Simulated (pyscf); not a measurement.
`[CH2]=[O]` + `[CH3][CH2][O-]` -> `[CH3][O-]` + `[CH2]1[CH2][O]1`, a hydride transfer with ring closure (singlet surface; C–H broken, C–H, C–O formed). PySCF, gas phase, ωB97X-D3(BJ)/def2-SVPD geometries. Energies in kcal/mol from the separated reactants.

Small-basis levels: PySCF, no dispersion term, spherical d functions. AM1 to PM7: differences of heats of formation from MOPAC. GFN2-xTB: tblite. Cost: rough CPU time at the saddle relative to B3LYP/6-31G*, from one job on a shared machine.

```csv
level,barrier,reaction energy,cost
HF/3-21G,48.5,+33.7,0.04
SVWN5/6-31G*,5.0,+19.1,0.8
BP86/6-31G*,?,+23.3,1
B3LYP/STO-3G,9.5,+10.7,0.5
B3LYP/3-21G,?,+34.0,0.7
M06-2X/6-31G*,30.3,+21.1,3
B3LYP/6-311+G**,31.1,+26.0,2
GFN2-xTB,8.0,-1.8,–
PM3,49.7,+33.4,–
ωB97M-D3(BJ)/def2-TZVPD,?,+23.2,–
```

**Question.** Some entries are withheld; supply them.

**Answer.** 
- BP86/6-31G*, barrier: 15.2
- B3LYP/3-21G, barrier: 21.0
- ωB97M-D3(BJ)/def2-TZVPD, barrier: 36.0

Against the last row the barrier runs from -31.0 (SVWN5/6-31G*) to +13.6 kcal/mol (PM3). At SVWN5/6-31G*, BP86/6-31G*, B3LYP/STO-3G, B3LYP/3-21G this geometry lies under one side, so the entry may be no barrier of that level: it is a single point on another level's saddle. ωB97M-D3(BJ)/def2-TZVPD has limits of its own. On the reactant side the descent ends in a complex (not fully relaxed), 6.6 kcal/mol under the separated species and 42.4 kcal/mol under the saddle at ωB97X-D3(BJ)/def2-TZVPD. On the product side the descent ends in a bound adduct, 12.0 kcal/mol under the separated species and 26.3 kcal/mol under the saddle at ωB97X-D3(BJ)/def2-TZVPD. oxirane lies 26.6 kcal/mol over its isomer H₃C–CH=O (electronic energy, ωB97M-D3(BJ)). One saddle was located; it need not be the lowest between these sides.
